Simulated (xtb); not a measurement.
# GFN0-xTB run of CCl3F (trichlorofluoromethane)

What is the vertical singlet–triplet gap of CCl3F (trichlorofluoromethane) at GFN0-xTB? 

The calculation is run with xtb 6.7.1 later snapshot.

9 further runs of the same task are left out: 9 set aside as unsound or not needed.

## 1. Starting point

The species is CCl3F (5 atoms), meant as a singlet with charge 0. As SMILES, `FC(Cl)(Cl)Cl`. Geometry: relaxed at GFN2-xTB.

Bond lengths: F1–C2 1.337 Å, C2–Cl3 1.772 Å, C2–Cl4 1.770 Å, C2–Cl5 1.771 Å. Angles: F1–C2–Cl3 108.5°, F1–C2–Cl4 108.6°, F1–C2–Cl5 108.5°, Cl3–C2–Cl4 110.4°, Cl3–C2–Cl5 110.4°, Cl4–C2–Cl5 110.4°.

## 2. Energy and forces at GFN0-xTB

Contents of input.inp:

```
$chrg 0
$spin 0
$end
```

Contents of struc.xyz:

```xyz
5

F      0.916070    -0.824430     0.680490
C      0.046170    -0.041620     0.033580
Cl    -1.393240     0.158250     1.047480
Cl    -0.382250    -0.819340    -1.497580
Cl     0.813250     1.527150    -0.263980
```

On the command line:

```console
$ xtb struc.xyz --gfn 0 --input input.inp --json --grad -P 1 > struc.out
```

Log, cut to the lines that bear on the results:

```text
* xtb version 6.7.1
[...]
          :  # basis functions                  38          :
[...]
          :  # electrons                        32          :
[...]
 Zeroth order Hamiltonian       ...        0 min,  0.000 sec ( 17.482%)
[...]
         ::                     SUMMARY                     ::
         :::::::::::::::::::::::::::::::::::::::::::::::::::::
         :: total energy             -18.826082153920 Eh    ::
         :: gradient norm              0.012082009816 Eh/a0 ::
         :: HOMO-LUMO gap              5.250661522191 eV    ::
         ::.................................................::
         :: H0 energy                -18.810413154982 Eh    ::
         :: repulsion energy           0.029039138389 Eh    ::
         :: electrostat energy        -0.031425940915 Eh    ::
         :: -> Gsolv                   0.000000000000 Eh    ::
         ::    -> Gsasa                0.000000000000 Eh    ::
         ::    -> Gshift               0.000000000000 Eh    ::
         :: dispersion energy         -0.001691761237 Eh    ::
         :: short-range corr.         -0.011590435175 Eh    ::
         :: add. restraining           0.000000000000 Eh    ::
         :: total charge               0.000000000000 e     ::
         :::::::::::::::::::::::::::::::::::::::::::::::::::::
[...]
        16        2.0000           -0.4330230             -11.7832 (HOMO)
        17                         -0.2400648              -6.5325 (LUMO)
[...]
     #   Z          covCN         q      C6AA      α(0)
     1   9          0.883    -0.212    11.408     3.890
     2   6          3.449     0.483    17.141     6.291
     3  17          1.197    -0.090   100.009    15.287
     4  17          1.198    -0.090   100.009    15.287
     5  17          1.197    -0.090   100.012    15.288
[...]
     #   Z sym  total        # sym  WBO       # sym  WBO       # sym  WBO
 ---------------------------------------------------------------------------
     1   9      1.076 --     2      0.944
     2   6      3.691 --     1      0.944     4      0.917     5      0.915
                             3      0.915
     3  17      1.065 --     2      0.915
     4  17      1.067 --     2      0.917
     5  17      1.065 --     2      0.915
 ---------------------------------------------------------------------------
[...]
          | TOTAL ENERGY              -18.826082153920 Eh   |
          | GRADIENT NORM               0.012082009816 Eh/α |
          | HOMO-LUMO GAP               5.250661522191 eV   |
           -------------------------------------------------
[...]
```

Standard error:

```text
normal termination of xtb
```

Run time: 0.017 s. Hardware: 1 thread of Arm Neoverse V2, shared host.

## 3. The triplet

Contents of mol.coord:

```
$coord
      1.731121410986     -1.557946908925      1.285939730547  f
      0.087248655174     -0.078650401307      0.063457003265  c
     -2.632842025874      0.299049159222      1.979450321023  cl
     -0.722347811138     -1.548328202951     -2.830016049717  cl
      1.536819770852      2.885895251222     -0.498849902379  cl
$end
```

On the command line:

```console
$ xtb mol.coord --grad --chrg 0 -u 2 --gfn0 --json > mol.out
```

Log, cut to the lines that bear on the results:

```text
* xtb version 6.7.1
[...]
[WARNING] Please study the warnings concerning your input carefully
-1- prog_main_parseArguments: The use of '--gfn0' is discouraged, please use '--gfn 0' next time
########################################################################
[...]
          :  # basis functions                  38          :
[...]
          :  # electrons                        32          :
[...]
 Zeroth order Hamiltonian       ...        0 min,  0.000 sec ( 16.985%)
[...]
         ::                     SUMMARY                     ::
         :::::::::::::::::::::::::::::::::::::::::::::::::::::
         :: total energy             -18.634467301497 Eh    ::
         :: gradient norm              0.091585317871 Eh/a0 ::
         :: HOMO-LUMO gap              1.130188697193 eV    ::
         ::.................................................::
         :: H0 energy                -18.618798302558 Eh    ::
         :: repulsion energy           0.029039138388 Eh    ::
         :: electrostat energy        -0.031425940915 Eh    ::
         :: -> Gsolv                   0.000000000000 Eh    ::
         ::    -> Gsasa                0.000000000000 Eh    ::
         ::    -> Gshift               0.000000000000 Eh    ::
         :: dispersion energy         -0.001691761237 Eh    ::
         :: short-range corr.         -0.011590435176 Eh    ::
         :: add. restraining           0.000000000000 Eh    ::
         :: total charge              -0.000000000000 e     ::
         :::::::::::::::::::::::::::::::::::::::::::::::::::::
[...]
        17        1.0000           -0.2400648              -6.5325 (HOMO)
        18                         -0.1985311              -5.4023 (LUMO)
[...]
     #   Z          covCN         q      C6AA      α(0)
     1   9          0.883    -0.212    11.408     3.890
     2   6          3.449     0.483    17.141     6.291
     3  17          1.197    -0.090   100.009    15.287
     4  17          1.198    -0.090   100.009    15.287
     5  17          1.197    -0.090   100.012    15.288
[...]
          | TOTAL ENERGY              -18.634467301497 Eh   |
          | GRADIENT NORM               0.091585317871 Eh/α |
          | HOMO-LUMO GAP               1.130188697193 eV   |
           -------------------------------------------------
[...]
```

Standard error:

```text
normal termination of xtb
```

It took 0.017 s on 1 thread of Arm Neoverse V2, shared host.

## 4. Outcome

Level: GFN0-xTB.

| quantity | value |
| --- | --- |
| singlet: total energy | -18.82608 Eh |
| singlet: dipole moment | 0.31 D |
| singlet: HOMO energy | -11.78 eV |
| singlet: LUMO energy | -6.53 eV |
| singlet: HOMO–LUMO gap | 5.25 eV |
| singlet: dispersion energy | -4.44 kJ/mol |
| singlet: largest force on an atom | 0.426 eV/Å |
| singlet: mean polarisability (D4 model) | 56.0 bohr³ |
| triplet: total energy | -18.63447 Eh |
| triplet: dipole moment | 6.11 D |
| triplet: HOMO energy (partly filled) | -6.53 eV |
| triplet: LUMO energy | -5.40 eV |
| triplet: dispersion energy | -4.44 kJ/mol |
| triplet: largest force on an atom | 2.643 eV/Å |
| triplet: mean polarisability (D4 model) | 56.0 bohr³ |
| vertical energy of the triplet above the singlet | 5.214 eV |

The method runs without spin polarisation, so open shells lack the exchange term that lowers high spin: such gaps come out too high and can have the wrong sign. The largest force (singlet) is 0.43 eV/Å: the shape isn't a stationary point for this species at this level. At this shape the triplet lies 5.21 eV (503 kJ/mol) above the singlet.
